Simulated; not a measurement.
## How the smallest direct gap on the k points sampled of Ga2O3 (C2/m, No. 12) moves with the method

No measured value is used here.

```
level (code)                                 value (eV)  cell (Å³/atom)
-------------------------------------------  ----------  --------------
LDA                                       2.53           10.22
PBEsol                                    2.25           10.56
r²SCAN                                    3.07           10.50
r²SCAN+rVV10                              3.09           10.42
dielectric-dependent PBEsol hybrid        4.65           10.56
HSE06                                     4.14           10.56
PBE0                                      4.85           10.56
```

Computed values are for a static lattice. Spin–orbit coupling is included only where a level's name says +SOC; with heavier elements it mostly lowers gaps and can invert bands.  The dielectric-dependent PBEsol hybrid took an exact-exchange fraction of 0.240 (1/ε∞ as computed). Values are at the level's own equilibrium cell; dielectric-dependent PBEsol hybrid at the PBEsol cell; HSE06 at the PBEsol cell; PBE0 at the PBEsol cell. Cutoffs and k meshes differ between the levels. The program's density-functional and Hartree–Fock values are scalar-relativistic unless marked +SOC, with PAW data made under PBE.

The program is a first-principles code.
